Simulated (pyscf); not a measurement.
`[GeH2]` [singlet] + `[OH2]` → `[OH][GeH]` [singlet] + `[H][H]`, a four-centre exchange (singlet surface; Ge–H, H–O broken, Ge–O, H–H formed). PySCF, gas phase, ωB97X-D3(BJ)/def2-SVP geometries. Energies in eV from the separated reactants.

Small-basis levels: PySCF, no dispersion term, spherical d functions. 

Question: Quick HF/STO-3G single points give ΔE‡ = 1.15 eV and ΔE = -0.88 eV. What does ωB97M-D3(BJ)/def2-TZVP give, and how far is the quick result from it?

Answer: ωB97M-D3(BJ)/def2-TZVP gives ΔE‡ = 0.36 eV and ΔE = -0.74 eV. HF/STO-3G lies 0.78 eV over it in the barrier and 0.14 eV under it in the reaction energy, so on this step it does not hold to within 0.13 eV. ωB97M-D3(BJ)/def2-TZVP has limits of its own. On the reactant side the descent ends in an adduct with a Ge–O contact, 0.72 eV under the separated species and 1.03 eV under the saddle at ωB97X-D3(BJ)/def2-TZVP. What is counted as formed (Ge–O) is already present as a longer contact in the reactant adduct; forming that adduct is a step of its own. At the saddle there is also a short Ge–H contact that neither side keeps. One saddle was located; it need not be the lowest between these sides. In the def2 sets elements up to Kr have no core potential.
